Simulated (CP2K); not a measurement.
# Si2NH6 (SMILES N[SiH2][SiH2]): MNDO

Aim: the energy change on altering one bond length of Si2NH6 at MNDO, from 2 runs. 

The results are computed with CP2K 2026.2.

3 further runs of the same task are left out: 2 that didn't finish, 1 set aside as unsound or not needed.

**1. The structure to begin with**

Si2NH6: 9 atoms, total charge 0, spin state doublet. As SMILES, `N[SiH2][SiH2]`. Geometry: relaxed at GFN2-xTB. This is one conformer, not always the lowest.

Bond lengths: N1–Si2 1.730 Å, Si2–Si3 2.272 Å, N1–H4 1.007 Å, N1–H5 1.007 Å, Si2–H6 1.468 Å, Si2–H7 1.484 Å, Si3–H8 1.469 Å, Si3–H9 1.467 Å. Some angles: N1–Si2–Si3 103.8°, N1–Si2–H6 104.1°, N1–Si2–H7 112.0°, Si3–Si2–H6 112.5°, Si3–Si2–H7 118.1°, Si2–N1–H4 118.8°, Si2–N1–H5 118.0°, Si2–Si3–H8 120.8°, Si2–Si3–H9 118.3°, H6–Si2–H7 105.6°.

**2. Energy and gradient at MNDO**

job.inp reads:

```
&FORCE_EVAL
   METHOD Quickstep
   &DFT
      CHARGE 0
      MULTIPLICITY 2
      UNRESTRICTED_KOHN_SHAM T
      ! Quickstep
      &QS
         METHOD MNDO
         EPS_DEFAULT 1.0E-10
         &SE
            &COULOMB
               CUTOFF [angstrom] 50
               RC_RANGE [angstrom] 0
            &END COULOMB
            &EXCHANGE
               CUTOFF [angstrom] 50
               RC_RANGE [angstrom] 0
            &END EXCHANGE
         &END SE
      &END QS
      ! isolated system
      &POISSON
         PERIODIC NONE
         POISSON_SOLVER ANALYTIC
      &END POISSON
      ! SCF settings
      &SCF
         SCF_GUESS ATOMIC
         EPS_SCF 1.0E-06
         MAX_SCF 50
         &OT ON
            MINIMIZER DIIS
            PRECONDITIONER FULL_ALL
         &END OT
         &OUTER_SCF
            EPS_SCF 1.0E-06
            MAX_SCF 10
         &END OUTER_SCF
      &END SCF
      &PRINT
         &MOMENTS
            PERIODIC F
            REFERENCE COM
            MAX_MOMENT 1
         &END MOMENTS
         &MO_CUBES
            NLUMO 3
            NHOMO -1
            WRITE_CUBE F
         &END MO_CUBES
         &HIRSHFELD OFF
         &END HIRSHFELD
      &END PRINT
   &END DFT
   ! structure
   &SUBSYS
      &CELL
         ABC [angstrom] 10.9 12.4 12.2
         PERIODIC NONE
      &END CELL
      &COORD
         UNIT bohr
         N     -1.9227963     1.1030331    -2.0114056
         Si     0.7837261     1.1527140    -0.1784657
         Si     0.1999330    -2.0708753     2.5961624
         H     -2.4065284    -0.5146669    -2.8883708
         H     -2.2298390     2.5634135    -3.1932025
         H      0.7212896     3.6393291     1.0512168
         H      3.1103758     1.1453630    -1.7426865
         H     -0.2694183    -4.6540931     1.6949143
         H      2.0132575    -2.3642175     4.6718187
      &END COORD
      &TOPOLOGY
         &CENTER_COORDINATES
         &END CENTER_COORDINATES
      &END TOPOLOGY
   &END SUBSYS
   &PRINT
      &FORCES ON
      &END FORCES
   &END PRINT
&END FORCE_EVAL
&GLOBAL
   PROJECT_NAME job
   RUN_TYPE ENERGY_FORCE
   PRINT_LEVEL MEDIUM
&END GLOBAL
```

On the command line:

```
$ OMP_NUM_THREADS=1 cp2k.psmp -i job.inp -o job.out
```

Output:

```text
CP2K| version string:                                       CP2K version 2026.2
[...]
 GLOBAL| Method name                                                        CP2K
[...]
 GLOBAL| Run type                                                   ENERGY_FORCE
[...]
                             - Atoms:                                          9
[...]
                             - Spherical basis functions:                     18
[...]
 Number of electrons:                                                         10
[...]
     1 OT DIIS     0.15E+00    0.0     0.21715767       -13.8323297535 -1.38E+01
[...]
     4 OT DIIS     0.15E+00    0.0     0.00000076       -17.1252733746 -8.76E-10
  *** SCF run converged in     4 steps ***
  Core-core repulsion energy [eV]:                            830.87478357304167
  Core Hamiltonian energy [eV]:                              -697.35272789588180
  Two-electron integral energy [eV]:                        -1199.04888624541104
  Electronic energy [eV]:                                   -1296.87717101858743
  Total energy [eV]:                                         -466.00238744554571
  Atomic reference energy [eV]:                               467.53945244346744
  Heat of formation [kcal/mol]:                                35.44556371365790
[...]
 SE_DIPOLE| Moment [Debye]         -0.37589907      -0.00890878       1.03566313
 SE_DIPOLE| Derivative [a.u.]       0.00000000       0.00000000       0.00000000
 *** WARNING in qs_scf_post_se.F:140 :: Printing of MO cube files not ***
 *** implemented for Semi-Empirical method.                           ***
 ENERGY| Total FORCE_EVAL ( QS ) energy [hartree]            -17.125273374762997
 FORCES| Atomic forces [hartree/bohr]
 FORCES|   Atom     x               y               z               |f|
 FORCES|      1  5.98857426E-03 -1.33417563E-03 -1.41310099E-02   1.54054694E-02
 FORCES|      2  5.56973277E-03  9.54333939E-03  1.37562046E-02   1.76445577E-02
 FORCES|      3  3.35427706E-02 -1.86179487E-02 -6.85749514E-03   3.89714089E-02
 FORCES|      4  1.95197218E-03  1.23529124E-02  4.70086618E-03   1.33604934E-02
 FORCES|      5  5.72735436E-05 -1.07415289E-02  7.54997401E-03   1.31295785E-02
 FORCES|      6  3.38260439E-03 -2.62847835E-02 -1.17738862E-02   2.89992457E-02
 FORCES|      7 -2.76150469E-02 -3.28383498E-03  1.81650023E-02   3.32165876E-02
 FORCES|      8  1.96764207E-04  3.13619414E-02  9.21521801E-03   3.26883821E-02
 FORCES|      9 -2.30746450E-02  7.00407853E-03 -2.06248739E-02   3.17314005E-02
 FORCES| Sum     9.71445147E-17 -4.64905892E-16 -2.15105711E-16
 FORCES| Total atomic force                                       5.21387583E-16
[...]
```

It took 1.8 s on 1 thread of Intel Xeon 6975P-C (Granite Rapids), shared host; peak memory 0.19 GiB.

**3. The distorted shape at the same level**

gas.inp reads:

```
&GLOBAL
    PROJECT_NAME gas
    RUN_TYPE ENERGY_FORCE
    PRINT_LEVEL MEDIUM
&END

&FORCE_EVAL
    METHOD QUICKSTEP
    &DFT
        CHARGE 0
        MULTIPLICITY 2
        SPIN_POLARIZED T
        &QS
            METHOD MNDO
            EPS_DEFAULT 1.0E-10
            &SE
                &COULOMB
                    CUTOFF [angstrom] 50
                    RC_RANGE [angstrom] 0
                &END
                &EXCHANGE
                    CUTOFF [angstrom] 50
                    RC_RANGE [angstrom] 0
                &END
            &END
        &END
        &POISSON
            PERIODIC NONE
            POISSON_SOLVER ANALYTIC
        &END
        &SCF
            SCF_GUESS ATOMIC
            EPS_SCF 1.0E-06
            MAX_SCF 50
            &OT ON
                MINIMIZER DIIS
                PRECONDITIONER FULL_ALL
            &END
            &OUTER_SCF
                EPS_SCF 1.0E-06
                MAX_SCF 10
            &END
        &END
        &PRINT
            &MOMENTS
                PERIODIC F
                REFERENCE COM
                MAX_MOMENT 1
            &END
            &MO_CUBES
                NLUMO 3
                NHOMO -1
                WRITE_CUBE F
            &END
            &HIRSHFELD OFF
            &END
        &END
    &END
    &SUBSYS
        &CELL
            ABC [angstrom] 12.2 12.4 12.2
            PERIODIC NONE
        &END
        &COORD
            UNIT bohr
            N     -4.2494517     1.1103842    -0.4471810
            Si    -1.5429293     1.1600651     1.3857588
            Si    -2.1267223    -2.0635242     4.1603870
            H     -4.7331838    -0.5073159    -1.3241462
            H     -4.5564944     2.5707645    -1.6289779
            H     -1.6053658     3.6466801     2.6154414
            H      3.1103758     1.1453630    -1.7426865
            H     -2.5960736    -4.6467421     3.2591388
            H     -0.3133978    -2.3568664     6.2360433
        &END
        &TOPOLOGY
            &CENTER_COORDINATES
            &END
        &END
    &END
    &PRINT
        &FORCES ON
        &END
    &END
&END
```

On the command line:

```
$ OMP_NUM_THREADS=1 cp2k.psmp -i gas.inp -o gas.out
```

Output:

```text
CP2K| version string:                                       CP2K version 2026.2
[...]
 GLOBAL| Method name                                                        CP2K
[...]
 GLOBAL| Run type                                                   ENERGY_FORCE
[...]
                             - Atoms:                                          9
[...]
                             - Spherical basis functions:                     18
[...]
 Number of electrons:                                                         10
[...]
     1 OT DIIS     0.15E+00    0.0     0.21486232       -13.8988122774 -1.39E+01
[...]
     8 OT DIIS     0.15E+00    0.0     0.00000063       -17.0015514321 -7.77E-10
  *** SCF run converged in     8 steps ***
  Core-core repulsion energy [eV]:                            800.58725136364410
  Core Hamiltonian energy [eV]:                              -697.46905038853834
  Two-electron integral energy [eV]:                        -1131.50788630077432
  Electronic energy [eV]:                                   -1263.22299353892549
  Total energy [eV]:                                         -462.63574217528139
  Atomic reference energy [eV]:                               467.53945244346744
  Heat of formation [kcal/mol]:                               113.08225415276578
[...]
 SE_DIPOLE| Moment [Debye]         -0.63843445      -0.36203400       1.42523357
 SE_DIPOLE| Derivative [a.u.]       0.00000000       0.00000000       0.00000000
 *** WARNING in qs_scf_post_se.F:140 :: Printing of MO cube files not ***
 *** implemented for Semi-Empirical method.                           ***
 ENERGY| Total FORCE_EVAL ( QS ) energy [hartree]            -17.001551432217404
 FORCES| Atomic forces [hartree/bohr]
 FORCES|   Atom     x               y               z               |f|
 FORCES|      1  1.15347372E-02  1.38992685E-05 -1.17025447E-02   1.64316739E-02
 FORCES|      2 -3.12028605E-02  3.44022274E-03  3.23477614E-02   4.50758395E-02
 FORCES|      3  3.48120228E-02 -1.87920241E-02 -7.89623336E-03   4.03406445E-02
 FORCES|      4  3.19110625E-03  1.18756618E-02  4.64765663E-03   1.31459201E-02
 FORCES|      5  3.64084210E-04 -1.01722079E-02  7.90998271E-03   1.28908571E-02
 FORCES|      6  7.51099027E-03 -2.48127384E-02 -1.60719988E-02   3.05023951E-02
 FORCES|      7 -3.39813036E-03 -2.04562262E-05  2.27719684E-03   4.09063979E-03
 FORCES|      8  1.15613775E-04  3.12622140E-02  8.97326755E-03   3.25247432E-02
 FORCES|      9 -2.29275636E-02  7.20542882E-03 -2.04850882E-02   3.15789521E-02
 FORCES| Sum    -4.64905892E-16  2.49800181E-16  2.77555756E-17
 FORCES| Total atomic force                                       5.28495970E-16
[...]
```

Run time: 1.6 s. Hardware: 1 thread of Intel Xeon 6975P-C (Granite Rapids), shared host; peak memory 0.19 GiB.

**4. Outcome**

At MNDO:

```
                                                          quantity           value
                                         first shape: total energy    -17.12527 Eh
                                        first shape: dipole moment          1.10 D
            first shape: heat of formation at this unrelaxed shape   35.4 kcal/mol
                             first shape: largest force on an atom      2.004 eV/Å
                                     distorted shape: total energy    -17.00155 Eh
                                    distorted shape: dipole moment          1.60 D
        distorted shape: heat of formation at this unrelaxed shape  113.1 kcal/mol
                         distorted shape: largest force on an atom      2.318 eV/Å
energy change with the Si2–H7 bond stretched from 1.484 to 2.967 Å        3.367 eV
```

With the Si2–H7 bond stretched from 1.484 to 2.967 Å the energy rises by 3.37 eV (325 kJ/mol). The first shape isn't relaxed at this level, so the change isn't measured from a minimum. The largest force (first shape) is 2.00 eV/Å: the shape isn't a stationary point for this species at this level.
